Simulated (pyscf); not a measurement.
Multi-bond step: `[OH][Si]([OH])([F])[F]` + `[FH]` + `[OH2]` -> `[OH][Si]([F])([F])[F]` + `[OH2]` + `[OH2]`

Gas phase, singlet surface, charge 0. Bonds broken: Si2–O5, H8–F9, H10–O11. Bonds formed: Si2–F9, O5–H10, H8–O11. PySCF, gas phase, ωB97X-D3(BJ)/def2-SVP geometries.

Transition state (Å):

```xyz
12

O     -1.8305    -1.1292     1.7758
Si    -1.6348    -0.7707     0.1773
F     -1.1797    -2.2858    -0.2882
F     -2.8999    -0.6277    -0.8282
O     -0.1580    -0.1182    -0.4736
H     -2.1364    -0.3731     2.2864
H      0.3330    -0.8317    -0.9017
H     -1.2537     1.8839     0.0195
F     -1.9557     1.0219     0.6397
H     -0.0671     1.2747    -0.7123
O     -0.4122     2.2700    -0.5758
H      0.1993     2.7076     0.0342
```

One imaginary mode, 294i cm⁻¹; descent along it reached the two sides named, in the forms told below.

| bond | change | reactant side (Å) | saddle | product side |
|---|---|---|---|---|
| Si2–O5 | breaks | 1.662 | 1.741 | 1.860 |
| H8–F9 | breaks | 0.973 | 1.273 | 1.816 |
| H10–O11 | breaks | 0.979 | 1.062 | 1.523 |
| Si2–F9 | forms | 3.4 | 1.879 | 1.715 |
| O5–H10 | forms | 1.813 | 1.416 | 1.024 |
| H8–O11 | forms | 1.529 | 1.101 | 0.979 |

Electronic energies relative to the separated reactants (eV):

```
level                   barrier  reaction energy  reverse barrier
----------------------  -------  ---------------  ---------------
ωB97X-D3(BJ)/def2-TZVP    -0.37            -0.34            -0.03
PBE/def2-TZVP             -0.51            -0.37            -0.14
r²SCAN/def2-TZVP          -0.59            -0.38            -0.21
B3LYP-D3(BJ)/def2-TZVP    -0.39            -0.36            -0.03
PBE0-D3(BJ)/def2-TZVP     -0.50            -0.33            -0.16
M06-2X/def2-TZVP          -0.50            -0.33            -0.17
ωB97M-D3(BJ)/def2-TZVP    -0.38            -0.35            -0.03
HF/def2-TZVP               0.53            -0.38             0.91
```

With ωB97M-D3(BJ)/def2-TZVP energies and thermal terms (ideal gas, 1 atm, RRHO with modes under 100 cm⁻¹ raised to 100, one conformer, R ln 2 for rigid chiral ones), in eV:

```tsv
T (K)	ΔH‡	ΔG‡	ΔH	ΔG
298	-0.30	0.70	-0.33	-0.35
600	-0.32	1.73	-0.36	-0.36
900	-0.29	2.76	-0.38	-0.35
1200	-0.23	3.76	-0.40	-0.34
```

On the reactant side the descent ends in a bound adduct (not fully relaxed), 0.98 eV under the separated species and 0.61 eV under the saddle at ωB97X-D3(BJ)/def2-TZVP. On the product side the descent ends in an adduct with a O–Si contact, 0.34 eV under the separated species and 0.32 eV under the saddle at ωB97X-D3(BJ)/def2-TZVP. At ωB97X-D3(BJ), PBE, r²SCAN, B3LYP-D3(BJ), PBE0-D3(BJ), M06-2X, ωB97M-D3(BJ) the saddle lies under the separated reactants, which points to a path from their complex (located at ωB97X-D3(BJ) alone). At ωB97X-D3(BJ), PBE, r²SCAN, B3LYP-D3(BJ), PBE0-D3(BJ), M06-2X, ωB97M-D3(BJ) the saddle lies under the separated products, which points to a path from their complex (located at ωB97X-D3(BJ) alone). What is counted as broken (O–Si) persists as a longer contact in the product adduct; parting that adduct is a step of its own. This is the saddle that the search found; another between the same sides may lie lower.
